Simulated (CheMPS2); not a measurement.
# A workflow on CH4N (methyl amino radical), part 3 of 4

CheMPS2 1.8.12.

### 4 The distorted shape: a single-point energy at DMRG/STO-6G (ground state) (run 12)

The input, integrals.py:

```python
import numpy as np
from pyscf import ao2mo, gto, lo, mcscf, scf
from pyscf.tools import fcidump

geom = """
C
N 1 1.429627
H 1 1.9822 2 111.41279
H 1 1.091357 2 110.78822 3 -120.92003
H 1 1.100936 4 108.63069 2 122.98942
H 2 1.024701 1 106.90452 4 179.42107
"""
mol = gto.M(
    atom=geom,
    basis="sto-6g",
    charge=0,
    spin=1,
    verbose=3,
)
print("nao = %d" % (mol.nao))
mf = scf.ROHF(mol)
mf.conv_tol = 1e-10
mf.max_cycle = 200
mf.kernel()
if not mf.converged:
    mf = mf.newton().run(mf.mo_coeff, mf.mo_occ)
print(f"SCF energy = {mf.e_tot:.10f}")
# localise doubly occupied and virtual orbitals apart
mo = mf.mo_coeff.copy()
for a, b in ((2, 8), (9, 14)):
    if b - a > 1:
        mo[:, a:b] = lo.Boys(mol, mo[:, a:b]).kernel()
mf.mo_coeff = mo
# FCIDUMP for the DMRG program
cas = mcscf.CASCI(mf, 12, 13)
h1, ecore = cas.get_h1eff()
fcidump.from_integrals("FCIDUMP", h1, cas.get_h2eff(), 12, 13, nuc=ecore, ms=1)
```

The input, dmrg.input:

```
FCIDUMP = FCIDUMP
GROUP = 0
MULTIPLICITY = 2
NELECTRONS = 13
IRREP = 0
EXCITATION = 0
SWEEP_STATES = 25, 50, 50
SWEEP_ENERGY_CONV = 1e-04, 1e-04, 1e-06
SWEEP_MAX_SWEEPS = 3, 4, 6
SWEEP_NOISE_PREFAC = 0.05, 0.005, 0.0
SWEEP_DVDSON_RTOL = 1e-04, 1e-04, 1e-05
NOCC = 0
NACT = 12
NVIR = 0
MOLCAS_FIEDLER = TRUE
PRINT_CORR = TRUE
TMP_FOLDER = .
```

Run with:

```console
$ python integrals.py && chemps2 --file=dmrg.input
```

The log of the run:

```text
$ python integrals.py
nao = 14
converged SCF energy = -94.0979526484748
SCF energy = -94.0979526485

$ chemps2 --file=dmrg.input

Running chemps2 version 1.8.12 () with the following options:

   FCIDUMP            = FCIDUMP
   GROUP              = c1
   MULTIPLICITY       = 2
   NELECTRONS         = 13
   IRREP              = A
   EXCITATION         = 0
   SWEEP_STATES       = [ 25 ; 50 ; 50 ]
   SWEEP_ENERGY_CONV  = [ 0.0001 ; 0.0001 ; 1e-06 ]
   SWEEP_MAX_SWEEPS   = [ 3 ; 4 ; 6 ]
   SWEEP_NOISE_PREFAC = [ 0.05 ; 0.005 ; 0 ]
   SWEEP_DVDSON_RTOL  = [ 0.0001 ; 0.0001 ; 1e-05 ]
   NOCC               = [ 0 ]
   NACT               = [ 12 ]
   NVIR               = [ 0 ]
   MOLCAS_2RDM        =
   MOLCAS_3RDM        =
   MOLCAS_F4RDM       =
   MOLCAS_FOCK        =
   MOLCAS_FIEDLER     = TRUE
   MOLCAS_MPS         = FALSE
   MOLCAS_STATE_AVG   = FALSE
   PRINT_CORR         = TRUE
   TMP_FOLDER         = .

CheMPS2::Hamiltonian : Reading FCIDUMP file FCIDUMP
CheMPS2::Hamiltonian : Finished reading FCIDUMP file FCIDUMP
   EdmistonRuedenberg::FiedlerGlobal : Cost function at start = 137.36199965661
   EdmistonRuedenberg::FiedlerGlobal : Cost function at end   = 35.8997897201297
   EdmistonRuedenberg::FiedlerGlobal : Reordering = [ 1, 11, 10, 2, 4, 7, 9, 0, 6, 5, 3, 8 ].

   CheMPS2: a spin-adapted implementation of DMRG for ab initio quantum chemistry

   Stats: nIt(DAVIDSON) = 11
Energy at sites (10, 11) is -90.342345868921
   Stats: nIt(DAVIDSON) = 13
Energy at sites (9, 10) is -90.8631686091509
   Stats: nIt(DAVIDSON) = 13
Energy at sites (8, 9) is -91.1862896473678
   Stats: nIt(DAVIDSON) = 14
Energy at sites (7, 8) is -91.7381572407158
   Stats: nIt(DAVIDSON) = 17
Energy at sites (6, 7) is -92.1013290509228
   Stats: nIt(DAVIDSON) = 19
Energy at sites (5, 6) is -92.4897169779502
   Stats: nIt(DAVIDSON) = 22
Energy at sites (4, 5) is -93.1348983925782
   Stats: nIt(DAVIDSON) = 26
Energy at sites (3, 4) is -93.9445900170505
   Stats: nIt(DAVIDSON) = 12
Energy at sites (2, 3) is -94.225512145682
   Stats: nIt(DAVIDSON) = 2
Energy at sites (1, 2) is -94.2255102327924
******************************************************************
***  Information on left sweep 0 of instruction 0:
***     Elapsed wall time        = 3.652808 seconds
***     Minimum energy           = -94.225512145682
***     Maximum discarded weight = 0
******************************************************************
   Stats: nIt(DAVIDSON) = 1
Energy at sites (0, 1) is -94.2255102327924
   Stats: nIt(DAVIDSON) = 1
Energy at sites (1, 2) is -94.2255102327924
   Stats: nIt(DAVIDSON) = 3
Energy at sites (2, 3) is -94.2255121471377
   Stats: nIt(DAVIDSON) = 8
Energy at sites (3, 4) is -94.2261952299482
   Stats: nIt(DAVIDSON) = 11
Energy at sites (4, 5) is -94.2850386761731
   Stats: nIt(DAVIDSON) = 7
Energy at sites (5, 6) is -94.2856345328848
   Stats: nIt(DAVIDSON) = 12
Energy at sites (6, 7) is -94.3038148779811
   Stats: nIt(DAVIDSON) = 11
Energy at sites (7, 8) is -94.3132851543599
   Stats: nIt(DAVIDSON) = 9
Energy at sites (8, 9) is -94.3161474707885
   Stats: nIt(DAVIDSON) = 3
Energy at sites (9, 10) is -94.316124372513
******************************************************************
***  Information on right sweep 0 of instruction 0:
***     Elapsed wall time        = 0.846012 seconds
***     Minimum energy           = -94.3161474707885
***     Maximum discarded weight = 0.000218976996008958
***     Energy difference with respect to previous leftright sweep = 94.316124372513
******************************************************************
[... 10 site updates ...]
******************************************************************
***  Information on left sweep 1 of instruction 0:
***     Elapsed wall time        = 0.48319 seconds
***     Minimum energy           = -94.3187114423772
***     Maximum discarded weight = 0.000374071582342643
******************************************************************
[... 10 site updates ...]
******************************************************************
***  Information on right sweep 1 of instruction 0:
***     Elapsed wall time        = 0.432224 seconds
***     Minimum energy           = -94.3190191688856
***     Maximum discarded weight = 0.000375181020107582
***     Energy difference with respect to previous leftright sweep = 0.00234437534567178
******************************************************************
[... 10 site updates ...]
******************************************************************
***  Information on left sweep 2 of instruction 0:
***     Elapsed wall time        = 0.429435 seconds
***     Minimum energy           = -94.3192915479278
***     Maximum discarded weight = 0.000397043697747926
******************************************************************
[... 10 site updates ...]
******************************************************************
***  Information on right sweep 2 of instruction 0:
***     Elapsed wall time        = 0.414658 seconds
***     Minimum energy           = -94.3192927392504
***     Maximum discarded weight = 0.000396380690816783
***     Energy difference with respect to previous leftright sweep = 5.69592701253896e-05
******************************************************************
***  Information on completed instruction 0:
***     The reduced virtual dimension DSU(2)               = 25
***     The total number of reduced MPS variables          = 2232
***     Minimum energy encountered during all instructions = -94.3192927392504
***     Minimum energy encountered during the last sweep   = -94.3192927392504
***     Maximum discarded weight during the last sweep     = 0.000396380690816783
******************************************************************
[... 10 site updates ...]
******************************************************************
***  Information on left sweep 0 of instruction 1:
***     Elapsed wall time        = 0.606184 seconds
***     Minimum energy           = -94.3219288632429
***     Maximum discarded weight = 4.37611158933862e-05
******************************************************************
[... 10 site updates ...]
******************************************************************
***  Information on right sweep 0 of instruction 1:
***     Elapsed wall time        = 0.870677 seconds
***     Minimum energy           = -94.3224767192069
***     Maximum discarded weight = 6.4527144928291e-05
***     Energy difference with respect to previous leftright sweep = 0.00387383382553708
******************************************************************
[... 10 site updates ...]
******************************************************************
***  Information on left sweep 1 of instruction 1:
***     Elapsed wall time        = 0.765208 seconds
***     Minimum energy           = -94.322664893177
***     Maximum discarded weight = 7.88193433058574e-05
******************************************************************
[... 10 site updates ...]
******************************************************************
***  Information on right sweep 1 of instruction 1:
***     Elapsed wall time        = 0.782968 seconds
***     Minimum energy           = -94.3226852900875
***     Maximum discarded weight = 7.84600571720676e-05
***     Energy difference with respect to previous leftright sweep = 8.58028224968166e-05
******************************************************************
***  Information on completed instruction 1:
***     The reduced virtual dimension DSU(2)               = 50
***     The total number of reduced MPS variables          = 6938
***     Minimum energy encountered during all instructions = -94.3226852900875
***     Minimum energy encountered during the last sweep   = -94.3226852900875
***     Maximum discarded weight during the last sweep     = 7.84600571720676e-05
******************************************************************
[... 10 site updates ...]
******************************************************************
***  Information on left sweep 0 of instruction 2:
***     Elapsed wall time        = 1.177047 seconds
***     Minimum energy           = -94.3226874938732
***     Maximum discarded weight = 7.91256947635092e-05
******************************************************************
[... 10 site updates ...]
******************************************************************
***  Information on right sweep 0 of instruction 2:
***     Elapsed wall time        = 1.200377 seconds
***     Minimum energy           = -94.3226895630258
***     Maximum discarded weight = 7.91360848301793e-05
***     Energy difference with respect to previous leftright sweep = 2.49396407525637e-07
******************************************************************
***  Information on completed instruction 2:
***     The reduced virtual dimension DSU(2)               = 50
***     The total number of reduced MPS variables          = 6938
***     Minimum energy encountered during all instructions = -94.3226895630258
***     Minimum energy encountered during the last sweep   = -94.3226895630258
***     Maximum discarded weight during the last sweep     = 7.91360848301793e-05
******************************************************************
********************************************
***  2-RDM and Correlations calculation  ***
********************************************
   N(N-1)                     = 156
   Double trace of DMRG 2-RDM = 156
   Econst + 0.5 * trace(2DM-A * Ham) = -94.3224850943804
   NOON of irrep A = [ 1.99201302705597 , 1.98085204451925 , 1.97584432175984 , 1.97128254754809 , 1.96632683743565 , 1.75866764254351 , 1.00164889860036 , 0.247264804765241 , 0.0323331093997689 , 0.0271578933875499 , 0.0244188226105989 , 0.0221900503741711 ].
   Single-orbital entropies (Hamiltonian index order is used!) = [ 0.17521166076732 , 0.0989120008236629 , 0.100834598858413 , 0.102444273356794 , 0.673182333235406 , 0.0802662039672975 , 0.76977091884444 , 0.701617432508058 , 0.101932836088444 , 0.144818108424751 , 0.102409978554921 , 0.0898062737078001 ].
   Idistance(0) = 1.61155056213294
   Idistance(1) = 2.63609104940447
   Idistance(2) = 6.84587893223911
***************************************************
***  Timing information 2-RDM and Correlations  ***
***************************************************
***     Elapsed wall time        = 0.161987 seconds
***************************************************
--------------------------------------------------------
Spin correlation function = 4 * ( < S_i^z S_j^z > - < S_i^z > * < S_j^z > )
Hamiltonian index order is used!

   Columns 1 to 8

    0.025414   -0.001030   -0.001146   -0.001305   -0.007668   -0.000621   -0.002337    0.003880
   -0.001030    0.007354   -0.001337   -0.000112   -0.002189   -0.000172   -0.001427    0.000495
   -0.001146   -0.001337    0.007518   -0.000079   -0.002124   -0.000099   -0.000944    0.000067
   -0.001305   -0.000112   -0.000079    0.007863   -0.001419   -0.000987   -0.000781    0.000333
   -0.007668   -0.002189   -0.002124   -0.001419    0.130225   -0.000439   -0.073799    0.030712
   -0.000621   -0.000172   -0.000099   -0.000987   -0.000439    0.009772   -0.001596   -0.000019
   -0.002337   -0.001427   -0.000944   -0.000781   -0.073799   -0.001596    0.985118   -0.076998
    0.003880    0.000495    0.000067    0.000333    0.030712   -0.000019   -0.076998    0.136664
    0.000405   -0.000042   -0.000010   -0.001599    0.000062   -0.000155   -0.000997   -0.001411
   -0.007176   -0.000131   -0.000198    0.000210    0.001800   -0.000803   -0.001859   -0.005210
    0.000131    0.000166   -0.001267   -0.000058    0.000442   -0.000255   -0.001093   -0.003013
    0.000099   -0.001155    0.000227   -0.000121    0.000266   -0.000240   -0.000690   -0.002145

   Columns 9 to 12

    0.000405   -0.007176    0.000131    0.000099
   -0.000042   -0.000131    0.000166   -0.001155
   -0.000010   -0.000198   -0.001267    0.000227
   -0.001599    0.000210   -0.000058   -0.000121
    0.000062    0.001800    0.000442    0.000266
   -0.000155   -0.000803   -0.000255   -0.000240
   -0.000997   -0.001859   -0.001093   -0.000690
   -0.001411   -0.005210   -0.003013   -0.002145
    0.006390   -0.001664   -0.000003   -0.000026
   -0.001664    0.017476   -0.001047   -0.000980
   -0.000003   -0.001047    0.007815   -0.000991
   -0.000026   -0.000980   -0.000991    0.005736

--------------------------------------------------------
Spin-flip correlation function = < S_i^+ S_j^- > + < S_i^- S_j^+ >
Hamiltonian index order is used!

   Columns 1 to 8

    0.025414   -0.001030   -0.001146   -0.001305   -0.007668   -0.000621   -0.002337    0.003880
   -0.001030    0.007354   -0.001337   -0.000112   -0.002189   -0.000172   -0.001427    0.000495
   -0.001146   -0.001337    0.007518   -0.000079   -0.002124   -0.000099   -0.000944    0.000067
   -0.001305   -0.000112   -0.000079    0.007863   -0.001419   -0.000987   -0.000781    0.000333
   -0.007668   -0.002189   -0.002124   -0.001419    0.130225   -0.000439   -0.073799    0.030712
   -0.000621   -0.000172   -0.000099   -0.000987   -0.000439    0.009772   -0.001596   -0.000019
   -0.002337   -0.001427   -0.000944   -0.000781   -0.073799   -0.001596    0.985118   -0.076998
    0.003880    0.000495    0.000067    0.000333    0.030712   -0.000019   -0.076998    0.136664
    0.000405   -0.000042   -0.000010   -0.001599    0.000062   -0.000155   -0.000997   -0.001411
   -0.007176   -0.000131   -0.000198    0.000210    0.001800   -0.000803   -0.001859   -0.005210
    0.000131    0.000166   -0.001267   -0.000058    0.000442   -0.000255   -0.001093   -0.003013
    0.000099   -0.001155    0.000227   -0.000121    0.000266   -0.000240   -0.000690   -0.002145

   Columns 9 to 12

    0.000405   -0.007176    0.000131    0.000099
   -0.000042   -0.000131    0.000166   -0.001155
   -0.000010   -0.000198   -0.001267    0.000227
   -0.001599    0.000210   -0.000058   -0.000121
    0.000062    0.001800    0.000442    0.000266
   -0.000155   -0.000803   -0.000255   -0.000240
   -0.000997   -0.001859   -0.001093   -0.000690
   -0.001411   -0.005210   -0.003013   -0.002145
    0.006390   -0.001664   -0.000003   -0.000026
   -0.001664    0.017476   -0.001047   -0.000980
   -0.000003   -0.001047    0.007815   -0.000991
   -0.000026   -0.000980   -0.000991    0.005736

--------------------------------------------------------
Density correlation function = < n_i n_j > - < n_i > * < n_j >
Hamiltonian index order is used!

   Columns 1 to 8

    0.050041    0.001177    0.001561    0.001784    0.007852    0.000911   -0.000421   -0.019543
    0.001177    0.041942    0.001630    0.000223    0.001996    0.000217   -0.000182   -0.004492
    0.001561    0.001630    0.042936    0.000267    0.002216    0.000263   -0.000619   -0.003918
    0.001784    0.000223    0.000267    0.043011    0.001482    0.001091   -0.000251   -0.002991
    0.007852    0.001996    0.002216    0.001482    0.282482    0.000276   -0.004692   -0.272989
    0.000911    0.000217    0.000263    0.001091    0.000276    0.020276   -0.003769   -0.006597
   -0.000421   -0.000182   -0.000619   -0.000251   -0.004692   -0.003769    0.014860   -0.004334
   -0.019543   -0.004492   -0.003918   -0.002991   -0.272989   -0.006597   -0.004334    0.299619
   -0.002420   -0.000327   -0.000281   -0.041550   -0.001843   -0.005843   -0.000029    0.001603
   -0.037733   -0.002196   -0.002725   -0.002458   -0.009403   -0.005683   -0.000483    0.008988
   -0.001729   -0.002169   -0.039295   -0.000308   -0.004377   -0.000603   -0.000094    0.002650
   -0.001479   -0.037818   -0.002034   -0.000300   -0.002999   -0.000540    0.000015    0.002005

   Columns 9 to 12

   -0.002420   -0.037733   -0.001729   -0.001479
   -0.000327   -0.002196   -0.002169   -0.037818
   -0.000281   -0.002725   -0.039295   -0.002034
   -0.041550   -0.002458   -0.000308   -0.000300
   -0.001843   -0.009403   -0.004377   -0.002999
   -0.005843   -0.005683   -0.000603   -0.000540
   -0.000029   -0.000483   -0.000094    0.000015
    0.001603    0.008988    0.002650    0.002005
    0.048177    0.002154    0.000209    0.000150
    0.002154    0.046916    0.001348    0.001275
    0.000209    0.001348    0.043156    0.001213
    0.000150    0.001275    0.001213    0.040512

--------------------------------------------------------
Singlet diradical correlation function = < d_i,up d_j,down > + < d_i,down d_j,up > - < d_i,up > * < d_j,down > - < d_i,down > * < d_j,up >
Hamiltonian index order is used!

   Columns 1 to 8

   -0.000323    0.001090    0.001338    0.001511    0.007618    0.000792   -0.000269    0.003835
    0.001090   -0.000027    0.001458    0.000167    0.002134    0.000196    0.000545    0.001198
    0.001338    0.001458   -0.000028    0.000171    0.002153    0.000182   -0.000004    0.001270
    0.001511    0.000167    0.000171   -0.000031    0.001331    0.001068   -0.000393    0.000782
    0.007618    0.002134    0.002153    0.001331   -0.008479    0.000708    0.035007    0.035264
    0.000792    0.000196    0.000182    0.001068    0.000708   -0.000048   -0.001043    0.001336
   -0.000269    0.000545   -0.000004   -0.000393    0.035007   -0.001043   -0.485228    0.036682
    0.003835    0.001198    0.001270    0.000782    0.035264    0.001336    0.036682   -0.009339
    0.000611    0.000114    0.000119    0.003193    0.000583    0.000374   -0.000251    0.001331
    0.009979    0.000857    0.001080    0.000842    0.002579    0.001229   -0.000636    0.006263
    0.000609    0.000639    0.003027    0.000167    0.001087    0.000364    0.000298    0.002846
    0.000559    0.002551    0.000559    0.000175    0.000869    0.000358    0.000292    0.002073

   Columns 9 to 12

    0.000611    0.009979    0.000609    0.000559
    0.000114    0.000857    0.000639    0.002551
    0.000119    0.001080    0.003027    0.000559
    0.003193    0.000842    0.000167    0.000175
    0.000583    0.002579    0.001087    0.000869
    0.000374    0.001229    0.000364    0.000358
   -0.000251   -0.000636    0.000298    0.000292
    0.001331    0.006263    0.002846    0.002073
   -0.000020    0.001895    0.000106    0.000091
    0.001895   -0.000153    0.001201    0.001129
    0.000106    0.001201   -0.000031    0.001085
    0.000091    0.001129    0.001085   -0.000016

--------------------------------------------------------
Two-orbital mutual information = 0.5 * ( s1(i) + s1(j) - s2(i,j) ) * ( 1 - delta(i,j) )
Hamiltonian index order is used!

   Columns 1 to 8

    0           0.001777    0.002107    0.002587    0.017519    0.002225    0.004173    0.013355
    0.001777    0           0.003364    0.000404    0.005226    0.000266    0.000503    0.002352
    0.002107    0.003364    0           0.000229    0.002621    0.000334    0.001482    0.001856
    0.002587    0.000404    0.000229    0           0.002196    0.003919    0.002268    0.001043
    0.017519    0.005226    0.002621    0.002196    0           0.002466    0.038002    0.332534
    0.002225    0.000266    0.000334    0.003919    0.002466    0           0.011430    0.004403
    0.004173    0.000503    0.001482    0.002268    0.038002    0.011430    0           0.038570
    0.013355    0.002352    0.001856    0.001043    0.332534    0.004403    0.038570    0
    0.001981    0.000117    0.000135    0.061478    0.000501    0.005622    0.001980    0.001220
    0.057964    0.001996    0.002638    0.002357    0.005857    0.005611    0.004487    0.006694
    0.001179    0.002287    0.058600    0.000167    0.001998    0.000456    0.001093    0.004423
    0.001165    0.056742    0.002290    0.000179    0.001397    0.000551    0.000343    0.003152

   Columns 9 to 12

    0.001981    0.057964    0.001179    0.001165
    0.000117    0.001996    0.002287    0.056742
    0.000135    0.002638    0.058600    0.002290
    0.061478    0.002357    0.000167    0.000179
    0.000501    0.005857    0.001998    0.001397
    0.005622    0.005611    0.000456    0.000551
    0.001980    0.004487    0.001093    0.000343
    0.001220    0.006694    0.004423    0.003152
    0           0.003588    0.000162    0.000161
    0.003588    0           0.001902    0.001891
    0.000162    0.001902    0           0.002201
    0.000161    0.001891    0.002201    0

--------------------------------------------------------
```

Run time: 13 s. Hardware: 1 thread of Arm Neoverse V2, shared host; peak memory 0.12 GiB.

Run 13 isn't shown in full; the table further down has it.

(Part 3 of 4 ends here.)
